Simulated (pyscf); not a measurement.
Structures and frequencies: ωB97X-D3(BJ)/def2-SVP in PySCF.

**Question.** For the elementary gas-phase step F–C(F)(F)–O–Si(F)(F)–F + H atom (H•) → HO–Si(F)(F)–F + trifluoromethyl (F–C•(F)–F) (doublet surface; C–O broken, H–O formed), what barrier and reaction energy does ωB97M-D3(BJ)/def2-TZVP give, measured from the separated reactants?

**Answer.** ΔE‡ = 41.3 kcal/mol, ΔE = -10.7 kcal/mol. Zero-point energy shifts the barrier by +0.7 kcal/mol. It is a substitution at O, with an imaginary mode of 1743i cm⁻¹. One saddle was located; it need not be the lowest between these sides. The angle at the attacked O is 155°.
